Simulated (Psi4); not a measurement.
# r2SCAN/cc-pVTZ (sweep point 2) run of SiH2O2 (SMILES O[Si]O)

Aim: the vertical ionisation energy of SiH2O2 at r2SCAN/cc-pVTZ (sweep point 2), from 2 runs. 

The calculation is run with Psi4 1.11.

### 1 The structure to begin with

SiH2O2: 5 atoms, total charge 0, spin state singlet. As SMILES, `O[Si]O`. The coordinates come from a PBE0-D4/def2-TZVP relaxation. This is one conformer, not always the lowest.

Bond lengths: O1–Si2 1.642 Å, Si2–O3 1.663 Å, O1–H4 0.964 Å, O3–H5 0.960 Å. Angles: O1–Si2–O3 99.4°, Si2–O1–H4 117.5°, Si2–O3–H5 116.1°.

### 2 A single-point energy at r2SCAN/cc-pVTZ (sweep point 2)

input.inp

```
memory 1.6 GB

molecule mol {
  0 1
  O     -1.443200    -0.105600    -0.275000
  Si    -0.212000    -0.791300     0.567700
  O      1.036000     0.187500     0.068600
  H     -1.231900     0.648900    -0.836100
  H      1.901100    -0.013100     0.433400
  units angstrom
  symmetry c1
}

set {
  basis cc-pVTZ
  reference rks
  puream true
  scf_type pk
  dft_radial_points 99
  dft_spherical_points 590
}

result, w = energy("r2scan", return_wfn=True)
```

Run with:

```
$ psi4 -n 1 input.inp input.out
```

input.out:

```text
[...]
  Running in c1 symmetry.
[...]
  Nuclear repulsion =  103.646253627355790
[...]
  Multiplicity = 1
[...]
  Nalpha       = 16
  Nbeta        = 16
[...]
    Number of basis functions: 122
[...]
   @RKS iter   1:  -440.81887473654871   -2.04693e-01   8.48386e-03 DIIS/ADIIS
[...]
   @RKS iter   9:  -441.18209398922460   -2.49997e-08   3.06324e-07 DIIS
[...]
    Orbital Energies [Eh]
    ---------------------
    Doubly Occupied:
       1A    -65.860862     2A    -18.969744     3A    -18.964066
       4A     -5.222562     5A     -3.567823     6A     -3.564268
       7A     -3.560279     8A     -0.988722     9A     -0.963332
      10A     -0.530936    11A     -0.491602    12A     -0.371637
      13A     -0.343292    14A     -0.333732    15A     -0.302705
      16A     -0.224280
[...]
  @RKS Final Energy:  -441.18209398922460
   => Energetics <=
    Nuclear Repulsion Energy =            103.6462536273557902
    One-Electron Energy =                -816.2498352969215603
    Two-Electron Energy =                 310.2189222370281527
    DFT Exchange-Correlation Energy =     -38.7974345566869943
    Empirical Dispersion Energy =           0.0000000000000000
    VV10 Nonlocal Energy =                  0.0000000000000000
    Total Energy =                       -441.1820939892245974
[...]
 Multipole Moments:
 ------------------------------------------------------------------------------------
     Multipole            Electronic (a.u.)      Nuclear  (a.u.)        Total (a.u.)
 ------------------------------------------------------------------------------------
 L = 1.  Multiply by 2.5417464519 to convert [e a0] to [Debye]
 Dipole X            :         -0.3229411            0.9827718            0.6598307
 Dipole Y            :         -0.8672734            1.2000747            0.3328013
 Dipole Z            :          0.6256785           -0.7406014           -0.1149229
 Magnitude           :                                                    0.7478907
[...]
```

It took 44 s on 1 thread of Intel Xeon Platinum 8488C (Sapphire Rapids), shared host; peak memory 0.95 GiB.

### 3 The doublet cation

job.inp

```
memory 1600 MB

molecule mol {
  1 2
  O     -1.443200    -0.105600    -0.275000
  Si    -0.212000    -0.791300     0.567700
  O      1.036000     0.187500     0.068600
  H     -1.231900     0.648900    -0.836100
  H      1.901100    -0.013100     0.433400
  symmetry c1
}

set basis cc-pVTZ
set reference uks
set puream true
set scf_type pk
set dft_radial_points 99
set dft_spherical_points 590
set maxiter 150

E, wfn = energy('r2scan', return_wfn=True)
print_variables()
```

Run with:

```
$ psi4 job.inp job.out -n 1
```

job.out:

```text
[...]
  Running in c1 symmetry.
[...]
  Nuclear repulsion =  103.646253627355790
[...]
  Multiplicity = 2
[...]
  Nalpha       = 16
  Nbeta        = 15
[...]
    Number of basis functions: 122
[...]
   @UKS iter   1:  -440.49685734334355    1.17325e-01   8.02961e-03 DIIS/ADIIS
[...]
   @UKS iter  11:  -440.83913993616585   -1.66462e-08   2.67748e-07 DIIS
[...]
   @S^2 Observed:                7.563169424E-01
[...]
    Orbital Energies [Eh]
    ---------------------
    Alpha Occupied:
       1A    -66.208269     2A    -19.252341     3A    -19.221222
       4A     -5.563606     5A     -3.909540     6A     -3.906226
       7A     -3.903256     8A     -1.254986     9A     -1.218435
      10A     -0.797077    11A     -0.747853    12A     -0.651815
      13A     -0.599511    14A     -0.578574    15A     -0.551721
      16A     -0.549013
    Alpha Virtual:
      17A     -0.349645    18A     -0.257714    19A     -0.193012
      20A     -0.126094    21A     -0.098065    22A     -0.011939
      23A      0.012984    24A      0.024813    25A      0.048202
[...]
  @UKS Final Energy:  -440.83913993616585
   => Energetics <=
    Nuclear Repulsion Energy =            103.6462536273557902
    One-Electron Energy =                -807.1079221348716146
    Two-Electron Energy =                 301.1210132118108049
    DFT Exchange-Correlation Energy =     -38.4984846404608376
    Empirical Dispersion Energy =           0.0000000000000000
    VV10 Nonlocal Energy =                  0.0000000000000000
    Total Energy =                       -440.8391399361658500
[...]
 Multipole Moments:
 ------------------------------------------------------------------------------------
     Multipole            Electronic (a.u.)      Nuclear  (a.u.)        Total (a.u.)
 ------------------------------------------------------------------------------------
 L = 1.  Multiply by 2.5417464519 to convert [e a0] to [Debye]
 Dipole X            :         -0.2003062            0.9827718            0.7824656
 Dipole Y            :         -1.7467410            1.2000747           -0.5466662
 Dipole Z            :          1.3654801           -0.7406014            0.6248786
 Magnitude           :                                                    1.1408636
[...]
```

It took 65 s on 1 thread of Intel Xeon Platinum 8488C (Sapphire Rapids), shared host; peak memory 0.96 GiB.

### 4 Outcome

At r2SCAN/cc-pVTZ (sweep point 2):

| quantity | value |
| --- | --- |
| singlet SiH2O2: total energy | -441.18209 Eh |
| singlet SiH2O2: dipole moment | 1.90 D |
| singlet SiH2O2: HOMO energy | -6.10 eV |
| singlet SiH2O2: LUMO energy | -1.73 eV |
| singlet SiH2O2: HOMO–LUMO gap | 4.38 eV |
| doublet cation: total energy | -440.83914 Eh |
| doublet cation: HOMO energy (highest over α and β) | -14.94 eV |
| doublet cation: LUMO energy (lowest over α and β) | -12.23 eV |
| doublet cation: ⟨S²⟩ | 0.756 |
| vertical ionisation energy (to the doublet cation) | 9.332 eV |

What this shows: Removing an electron at fixed nuclei costs 9.33 eV (215 kcal/mol). −ε(HOMO) before ionisation, 6.10 eV, is 3.23 eV below this ionisation energy.
